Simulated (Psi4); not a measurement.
# PBE/cc-pVTZ run of [CF3]− (SMILES F[C-](F)F)

What is the vertical ionisation energy of [CF3]− at PBE/cc-pVTZ? 

The results are computed with Psi4 1.11.

1 further run of the same task is left out (set aside as unsound or not needed).

## (1) The molecule

The species is [CF3]− (4 atoms), meant as a singlet with charge -1. As SMILES, `F[C-](F)F`. Geometry: relaxed at PBE0-D4/def2-TZVPD.

Bond lengths: F1–C2 1.420 Å, C2–F3 1.420 Å, C2–F4 1.420 Å. Angles: F1–C2–F3 100.0°, F1–C2–F4 100.0°, F3–C2–F4 100.0°.

## (2) The energy at PBE/cc-pVTZ

cf3.dat

```
memory 1600 MB

molecule {
  -1 1
  F     -1.222100     0.038800     0.331900
  C     -0.066700    -0.100500    -0.481500
  F      0.670200    -1.034400     0.293700
  F      0.618700     1.096100    -0.144200
  symmetry c1
  no_reorient
  no_com
}

set globals {
  basis                cc-pVTZ
  puream               true
  e_convergence        1e-09
  d_convergence        1e-08
  scf_type             pk
  dft_radial_points    99
  dft_spherical_points 590
}

result, w = energy('pbe', return_wfn=True)
print_variables()
```

Run with:

```
psi4 cf3.dat cf3.out -n 1
```

cf3.out, cut to the lines that bear on the results:

```text
[...]
  Running in c1 symmetry.
[...]
  Nuclear repulsion =  119.483227598376715
[...]
  Multiplicity = 1
[...]
  Nalpha       = 17
  Nbeta        = 17
[...]
    Number of basis functions: 120
[...]
   @RKS iter   1:  -337.28204728790331   -3.65450e-01   5.12308e-03 ADIIS/DIIS
[...]
   @RKS iter  10:  -337.41440463697359   -5.05906e-12   3.01147e-09 DIIS
[...]
    Orbital Energies [Eh]
    ---------------------
    Doubly Occupied:
       1A    -23.993780     2A    -23.993717     3A    -23.993704
       4A     -9.765878     5A     -0.889348     6A     -0.813694
       7A     -0.813632     8A     -0.334180     9A     -0.218104
      10A     -0.218079    11A     -0.167922    12A     -0.119399
      13A     -0.119387    14A     -0.077862    15A     -0.077837
      16A     -0.063816    17A      0.080501
[...]
  @RKS Final Energy:  -337.41440463697359
   => Energetics <=
    Nuclear Repulsion Energy =            119.4832275983767147
    One-Electron Energy =                -716.4826389590450617
    Two-Electron Energy =                 296.2617015932607387
    DFT Exchange-Correlation Energy =     -36.6766948695660062
    Empirical Dispersion Energy =           0.0000000000000000
    VV10 Nonlocal Energy =                  0.0000000000000000
    Total Energy =                       -337.4144046369735861
[...]
 Multipole Moments:
 ------------------------------------------------------------------------------------
     Multipole            Electronic (a.u.)      Nuclear  (a.u.)        Total (a.u.)
 ------------------------------------------------------------------------------------
 L = 1.  Multiply by 2.5417464519 to convert [e a0] to [Debye]
 Dipole X            :         -0.3063521            0.3798350            0.0734829
 Dipole Y            :         -0.4587716            0.5697524            0.1109808
 Dipole Z            :         -2.1987391            2.7280086            0.5292695
 Magnitude           :                                                    0.5457497
[...]
```

It took 12 s on 1 thread of Intel Xeon 6975P-C (Granite Rapids), shared host; peak memory 0.73 GiB.

## (3) Doublet neutral CF3 at the same level

cf3.xyz

```xyz
4
CF3
F     -1.222100     0.038800     0.331900
C     -0.066700    -0.100500    -0.481500
F      0.670200    -1.034400     0.293700
F      0.618700     1.096100    -0.144200
```

calc.py

```python
import psi4

psi4.set_memory(1600000000)
psi4.set_num_threads(1)
psi4.core.set_output_file('cf3.out', False)

with open('cf3.xyz') as f:
    atoms = ''.join(f.readlines()[2:])
molecule = psi4.geometry('0 2\n' + atoms + 'symmetry c1')

psi4.set_options({
    'basis': 'cc-pVTZ',
    'reference': 'uks',
    'puream': True,
    'e_convergence': 1e-09,
    'd_convergence': 1e-08,
    'scf_type': 'pk',
    'dft_radial_points': 99,
    'dft_spherical_points': 590,
    'maxiter': 200,
})

e, wfn = psi4.energy("pbe", molecule=molecule, return_wfn=True)
print(f'total energy {e:.8f} hartree = {e * 27.211386:.5f} eV')
for k, v in sorted(psi4.core.scalar_variables().items()):
    print(f'{k:45s} {v:18.10f}')
```

Run with:

```
python calc.py
```

cf3.out, cut to the lines that bear on the results:

```text
[...]
  Running in c1 symmetry.
[...]
  Nuclear repulsion =  119.483227598376715
[...]
  Multiplicity = 2
[...]
  Nalpha       = 17
  Nbeta        = 16
[...]
    Number of basis functions: 120
[...]
   @UKS iter   1:  -337.28826271320281   -3.71666e-01   3.65664e-03 DIIS/ADIIS
[...]
   @UKS iter  11:  -337.33868935529711   -2.22826e-11   5.20058e-09 DIIS
[...]
   @S^2 Observed:                7.518308661E-01
[...]
    Orbital Energies [Eh]
    ---------------------
    Alpha Occupied:
       1A    -24.311745     2A    -24.311685     3A    -24.311673
       4A    -10.168865     5A     -1.199544     6A     -1.120211
       7A     -1.120148     8A     -0.648528     9A     -0.528320
      10A     -0.528293    11A     -0.491768    12A     -0.416661
      13A     -0.416645    14A     -0.372846    15A     -0.372823
      16A     -0.357498    17A     -0.305557
    Alpha Virtual:
      18A      0.000207    19A      0.000267    20A      0.096011
      21A      0.224885    22A      0.240752    23A      0.240772
      24A      0.250729    25A      0.567694    26A      0.567730
[...]
  @UKS Final Energy:  -337.33868935529711
   => Energetics <=
    Nuclear Repulsion Energy =            119.4832275983767147
    One-Electron Energy =                -706.2353797427265363
    Two-Electron Energy =                 285.7004264947386218
    DFT Exchange-Correlation Energy =     -36.2869637056859489
    Empirical Dispersion Energy =           0.0000000000000000
    VV10 Nonlocal Energy =                  0.0000000000000000
    Total Energy =                       -337.3386893552971060
[...]
 Multipole Moments:
 ------------------------------------------------------------------------------------
     Multipole            Electronic (a.u.)      Nuclear  (a.u.)        Total (a.u.)
 ------------------------------------------------------------------------------------
 L = 1.  Multiply by 2.5417464519 to convert [e a0] to [Debye]
 Dipole X            :         -0.0048408           -0.0437911           -0.0486319
 Dipole Y            :         -0.0071376           -0.0659573           -0.0730949
 Dipole Z            :         -0.0358606           -0.3159882           -0.3518488
 Magnitude           :                                                    0.3626369
[...]
```

On the terminal:

```text
total energy -337.33868936 hartree = -9179.45329 eV
CURRENT ENERGY                                   -337.3386893553
CURRENT REFERENCE ENERGY                         -337.3386893553
DD SOLVATION ENERGY                                 0.0000000000
DFT FUNCTIONAL TOTAL ENERGY                      -337.3386893553
DFT TOTAL ENERGY                                 -337.3386893553
DFT VV10 ENERGY                                     0.0000000000
DFT XC ENERGY                                     -36.2869637057
GRID ELECTRONS ALPHA                               16.9999998153
GRID ELECTRONS BETA                                15.9999998218
GRID ELECTRONS TOTAL                               32.9999996372
NUCLEAR REPULSION ENERGY                          119.4832275984
ONE-ELECTRON ENERGY                              -706.2353797427
PCM POLARIZATION ENERGY                             0.0000000000
PE ENERGY                                           0.0000000000
SCF ITERATION ENERGY                             -337.3386893553
SCF ITERATIONS                                     11.0000000000
SCF TOTAL ENERGY                                 -337.3386893553
TWO-ELECTRON ENERGY                               285.7004264947
XC GRID RADIAL POINTS                              99.0000000000
XC GRID SPHERICAL POINTS                          590.0000000000
XC GRID TOTAL POINTS                           226142.0000000000
```

Run time: 17 s. Hardware: 1 thread of Intel Xeon 6975P-C (Granite Rapids), shared host; peak memory 0.74 GiB.

## (4) Summary of results

At PBE/cc-pVTZ:

```
                                                             quantity          value
                                         singlet [CF3]−: total energy  -337.41440 Eh
                                          singlet [CF3]−: HOMO energy        2.19 eV
                                          singlet [CF3]−: LUMO energy        9.08 eV
singlet [CF3]−: HOMO–LUMO gap (to an unbound level, set by the basis)        6.89 eV
                                    doublet neutral CF3: total energy  -337.33869 Eh
                                   doublet neutral CF3: dipole moment         0.92 D
              doublet neutral CF3: HOMO energy (highest over α and β)       -8.31 eV
               doublet neutral CF3: LUMO energy (lowest over α and β)       -6.14 eV
                                            doublet neutral CF3: ⟨S²⟩          0.752
                  vertical detachment energy (to the doublet neutral)       2.060 eV
```

**Reading.** Removing an electron at fixed nuclei costs 2.06 eV (48 kcal/mol). The negative HOMO energy of the first species, -2.19 eV, lies 4.25 eV below that difference. The HOMO (singlet [CF3]−) lies at positive energy, 2.19 eV, as semi-local functionals often give for anions; only total energies tell whether the electron is bound.
